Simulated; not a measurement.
Born–Oppenheimer molecular dynamics of BH₄NO (7 atoms, charge 0, multiplicity 1). It starts from a relaxed structure.

Level of theory: RKS PBE0/def2-SVP.

```
ensemble                      : NVE (velocity Verlet)
time step                     : 0.5 fs
steps asked                   : 250
starting velocities drawn for : 300 K
seed                          : 506038
```

Frames 5 fs apart, positions in Å.

Velocities at 30 fs (Å/ps):

```
B -0.65 6.43 1.69
H -7.33 -8.95 3.47
O 0.02 -2.43 -1.15
H 11.92 12.62 -4.04
N 0.47 -4.18 -0.16
H -5.74 4.44 1.83
H 1.20 19.68 1.11
```

```xyz
7
Properties=species:S:1:pos:R:3 time_fs=30 energy_less_start_eV=0.103 T=141
B -0.039 -0.211 0.082
H -0.221 -0.115 1.285
O 1.228 -0.225 -0.400
H 1.240 -0.053 -1.351
N -1.186 -0.051 -0.744
H -2.084 -0.211 -0.328
H -1.258 -0.034 -1.755
7
Properties=species:S:1:pos:R:3 time_fs=35 energy_less_start_eV=0.049 T=224
B -0.049 -0.172 0.087
H -0.234 -0.208 1.283
O 1.230 -0.236 -0.407
H 1.304 -0.019 -1.333
N -1.186 -0.075 -0.741
H -2.109 -0.165 -0.321
H -1.218 0.052 -1.746
7
Properties=species:S:1:pos:R:3 time_fs=40 energy_less_start_eV=0.088 T=165
B -0.057 -0.134 0.081
H -0.203 -0.340 1.271
O 1.230 -0.242 -0.407
H 1.357 -0.018 -1.344
N -1.190 -0.098 -0.735
H -2.117 -0.076 -0.338
H -1.150 0.108 -1.724
7
Properties=species:S:1:pos:R:3 time_fs=45 energy_less_start_eV=0.144 T=77
B -0.051 -0.123 0.074
H -0.154 -0.407 1.248
O 1.227 -0.239 -0.404
H 1.366 -0.050 -1.329
N -1.197 -0.112 -0.731
H -2.130 0.023 -0.369
H -1.111 0.142 -1.711
7
Properties=species:S:1:pos:R:3 time_fs=50 energy_less_start_eV=0.103 T=141
B -0.038 -0.147 0.072
H -0.128 -0.365 1.253
O 1.225 -0.228 -0.398
H 1.342 -0.092 -1.348
N -1.204 -0.113 -0.735
H -2.132 0.114 -0.383
H -1.120 0.151 -1.708
7
Properties=species:S:1:pos:R:3 time_fs=55 energy_less_start_eV=0.048 T=226
B -0.039 -0.193 0.076
H -0.141 -0.249 1.296
O 1.231 -0.211 -0.398
H 1.293 -0.147 -1.357
N -1.206 -0.103 -0.741
H -2.093 0.164 -0.356
H -1.148 0.134 -1.729
7
Properties=species:S:1:pos:R:3 time_fs=60 energy_less_start_eV=0.105 T=138
B -0.054 -0.236 0.084
H -0.181 -0.140 1.280
O 1.239 -0.196 -0.401
H 1.250 -0.203 -1.359
N -1.198 -0.089 -0.746
H -2.073 0.180 -0.291
H -1.178 0.089 -1.740
7
Properties=species:S:1:pos:R:3 time_fs=65 energy_less_start_eV=0.155 T=60
B -0.062 -0.253 0.081
H -0.230 -0.119 1.272
O 1.239 -0.189 -0.402
H 1.235 -0.253 -1.372
N -1.186 -0.076 -0.742
H -2.044 0.148 -0.280
H -1.210 0.030 -1.749
7
Properties=species:S:1:pos:R:3 time_fs=70 energy_less_start_eV=0.089 T=163
B -0.052 -0.236 0.071
H -0.251 -0.205 1.275
O 1.227 -0.192 -0.401
H 1.260 -0.278 -1.350
N -1.177 -0.069 -0.735
H -2.086 0.091 -0.297
H -1.230 -0.037 -1.746
7
Properties=species:S:1:pos:R:3 time_fs=75 energy_less_start_eV=0.054 T=217
B -0.039 -0.199 0.069
H -0.212 -0.342 1.253
O 1.217 -0.204 -0.398
H 1.309 -0.273 -1.359
N -1.182 -0.063 -0.732
H -2.103 -0.010 -0.338
H -1.212 -0.093 -1.742
7
Properties=species:S:1:pos:R:3 time_fs=80 energy_less_start_eV=0.085 T=169
B -0.043 -0.162 0.074
H -0.145 -0.432 1.259
O 1.222 -0.221 -0.400
H 1.341 -0.223 -1.351
N -1.193 -0.059 -0.734
H -2.130 -0.132 -0.349
H -1.161 -0.118 -1.749
7
Properties=species:S:1:pos:R:3 time_fs=85 energy_less_start_eV=0.107 T=136
B -0.056 -0.145 0.083
H -0.109 -0.405 1.261
O 1.236 -0.236 -0.403
H 1.340 -0.140 -1.353
N -1.204 -0.054 -0.736
H -2.125 -0.255 -0.371
H -1.127 -0.104 -1.739
```

Of the whole run (125 fs, mean temperature of the second half 146 K): The conserved energy stayed within 0.06 meV per atom of its start (net change 0.036 meV per atom), so the integration is sound. Over the second half the temperature averaged 0.49 of the 300 K drawn at the start: a run that starts near a minimum puts about half its kinetic energy into the potential. A run of 0.12 ps of so small a system gives no equilibrium averages.

The run took 5.5 min on 1 thread of Arm Neoverse V1, on a shared host, peak memory 0.1 GiB.
